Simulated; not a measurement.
Strength of the Si–H bond: SiH2(OH)(SiH3) → SiH2(OH)(SiH2) + H

Species: SiH2(OH)(SiH3) (disilanol), singlet; SiH2(OH)(SiH2), doublet; H atom, doublet. 

Shapes, held fixed at every level: PBE0-D4/def2-TZVP. Flexible molecules stand in one conformer, not always the lowest. Programs: an electronic-structure code. The zero-point and thermal change to 298 K, harmonic and unscaled (PBE0-D4/def2-TZVP), is -18.7 kJ/mol.

```
               level                   kind  ΔH(298 K) (kJ/mol)  less CCSD(T)/CBS estimate core time (sum over the molecules)
    SPW92/def2-TZVPP                    LDA              +388.0                      +14.0                              5.3 s
   PBE-D4/def2-TZVPP                    GGA              +349.2                      -24.8                               11 s
r2SCAN-D4/def2-TZVPP               meta-GGA              +352.5                      -21.5                               22 s
 BHLYP-D4/def2-TZVPP          global hybrid              +366.8                       -7.2                               13 s
   B2PLYP/def2-TZVPP          double hybrid              +365.1                       -8.9                               20 s
        MP2/def2-SVP    perturbation theory              +342.8                      -31.2                                  –
  CCSD(T)/def2-TZVPP  coupled cluster or CI              +366.3                       -7.7                            5.4 min
CCSD(T)/CBS estimate  coupled cluster or CI              +374.0                        0.0                            6.5 min
```

The highest level, CCSD(T)/CBS estimate, gives ΔH(298 K) = +374.0 kJ/mol; the levels span +342.8 to +388.0. The column of differences is taken from that level and isn't an error. No measured value is set beside it here. Open shells run unrestricted unless RO is named. The CBS estimate extrapolates MP2 from def2-TZVPP and def2-QZVPP and adds CCSD(T) − MP2 in the triple-zeta set, cores frozen. Core time is wall time times threads, on shared x86 and Arm servers, and rough.

Cost: 23 of the runs behind this (inputs of 5 to 11 atoms) needed 0.95 s to 7 min of wall time each (median 3.7 s), on 2 to 4 threads of AMD EPYC 7R13 or Intel Xeon Platinum 8488C (where recorded), plus one NVIDIA H100 GPU for one of the runs. Among them: PBE-D4/def2-TZVPP single point (3 runs), 1.9 to 3.7 s each on 2 to 4 threads; CCSD(T)/def2-TZVPP single point (3 runs), 2.4 s to 7 min each on 2 to 4 threads, plus one NVIDIA H100 GPU for one of the runs. Each time covers all that its run computed. Some hosts and some GPUs were shared with other jobs. The program was a development build.
